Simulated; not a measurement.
Breaking the C1–O2 bond in CH4O (SMILES CO) (multiplicity 1 held, fragments rigid). Energies count from the point at 1.421 Å.
Geometry at that point (charge 0, multiplicity 1):
```csv
atom,x (Å),y (Å),z (Å)
C,-0.6298,0.1547,0.1504
O,0.6788,-0.2477,-0.2292
H,-0.7986,0.0500,1.2280
H,-1.3246,-0.5022,-0.3709
H,-0.8462,1.1881,-0.1429
H,1.3172,0.3169,0.2173
```

Restricted levels (R-, RO-) in cc, def2 and unpolarised 6-31G sets keep to the state of the molecule at rest. U- levels take the lowest unrestricted solution at each point, which mixes spins at long bonds. Active spaces are followed from a long bond inwards. Curves can end on different states.

Correlated levels freeze the cores.

The values were computed with Gaussian orbitals.

| level | energy at R = 4.546 Å (kJ/mol) |
|---|---|
| U-HF/cc-pVDZ | 270.4 |
| R-MP2/cc-pVDZ | 378.2 |
| U-CCSD/cc-pVDZ | 402.1 |
| R-CCSDT(Q)/cc-pVDZ | 405.8 |
| CASSCF(4,3)/cc-pVDZ | 345.6 |
| SC-NEVPT2 on CASSCF(4,3)/cc-pVDZ | ___ |
| FIC-NEVPT4(SD) on CASSCF(4,3)/cc-pVDZ | 405.9 |
| FIC-MRCISD on CASSCF(4,3)/cc-pVDZ | 400.6 |
| FIC-MRCISD+Q on CASSCF(4,3)/cc-pVDZ | 406.1 |

Problem. What belongs in the gaps?

Solution. 
- SC-NEVPT2 on CASSCF(4,3)/cc-pVDZ, energy at R = 4.546 Å (kJ/mol): 429.6

Doubts at one or more of the structures used: a spin-contaminated determinant (U-HF/cc-pVDZ, U-CCSD/cc-pVDZ); a restricted determinant that unrestricted orbitals would lower (R-MP2/cc-pVDZ, R-CCSDT(Q)/cc-pVDZ); other coupled-cluster roots lie near (R-CCSDT(Q)/cc-pVDZ); T1 above 0.05 (R-CCSDT(Q)/cc-pVDZ); active orbitals that take no part (CASSCF(4,3)/cc-pVDZ, SC-NEVPT2 on CASSCF(4,3)/cc-pVDZ, FIC-NEVPT4(SD) on CASSCF(4,3)/cc-pVDZ, FIC-MRCISD on CASSCF(4,3)/cc-pVDZ, FIC-MRCISD+Q on CASSCF(4,3)/cc-pVDZ).
